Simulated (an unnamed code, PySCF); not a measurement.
Species: CHO (charge 0, doublet). It need not be the lowest isomer of its formula. 
Coordinates optimised at B3LYP-D3(BJ)/def2-TZVP (unnamed code):
SMILES: [CH][O]
```xyz
3

C     -0.0532    -0.0464    -0.5816
O     -0.0624     0.0024     0.5892
H      0.8184     0.2590    -1.2239
```
Charge 0, spin multiplicity 2.

Wanted: vertical ionisation energy (to the singlet state of charge +1; each state is the SCF solution reached for its spin; for the singlet the Hartree-Fock reference is unstable and T1 is 0.023), in eV. Correlated levels leave the core frozen unless marked. UHF or UKS for open shells. No spin-orbit coupling. Non-relativistic. Basis-set limits of correlation are two-point, X^-3; Hartree-Fock from the larger set. The bracket is a focal-point correction in the basis named.

| level | program | vertical ionisation energy (eV) | minus last row |
|---|---|---|---|
| HF/def2-SVPD | unnamed code | 9.60 | 0.33 |
| HF/def2-QZVPPD | unnamed code | 9.54 | 0.27 |
| PBE/def2-TZVPD | unnamed code | 9.45 | 0.18 |
| MP2/aug-cc-pVTZ | unnamed code | 8.97 | -0.30 |
| MP2/CBS(aug-cc-pVTZ,aug-cc-pVQZ) | unnamed code | 9.04 | -0.23 |
| RI-MP2/CBS(def2-TZVPPD,def2-QZVPPD) | unnamed code | 9.03 | -0.24 |
| SCS-MP2/aug-cc-pVQZ | unnamed code | 8.99 | -0.28 |
| CCSD/def2-SVPD | unnamed code | 9.16 | -0.11 |
| CCSD(T)/aug-cc-pVDZ | unnamed code | 9.04 | -0.23 |
| CCSD(T)/def2-SVPD | unnamed code | 9.05 | -0.22 |
| CCSD(T)/aug-cc-pVTZ | unnamed code | 9.20 | -0.07 |
| CCSD(T)/def2-QZVPPD | unnamed code | 9.23 | -0.04 |
| RI-MP2/CBS(def2-TZVPPD,def2-QZVPPD)+[CCSD(T)-MP2]/def2-TZVPPD | unnamed code | 9.25 | -0.02 |
| RI-MP2/CBS(aug-cc-pVTZ,aug-cc-pVQZ)+[CCSD(T)-MP2]/aug-cc-pVQZ | unnamed code | 9.27 | 0.00 |
| CCSD(T)/CBS(aug-cc-pVTZ,aug-cc-pVQZ) | unnamed code | 9.27 | 0.00 |

For comparison, minus the highest occupied orbital energy (PySCF): 7.67 eV at M06-2X/def2-TZVPD, 5.12 eV at TPSS/def2-TZVPD, 10.67 eV at HF/def2-TZVPD.
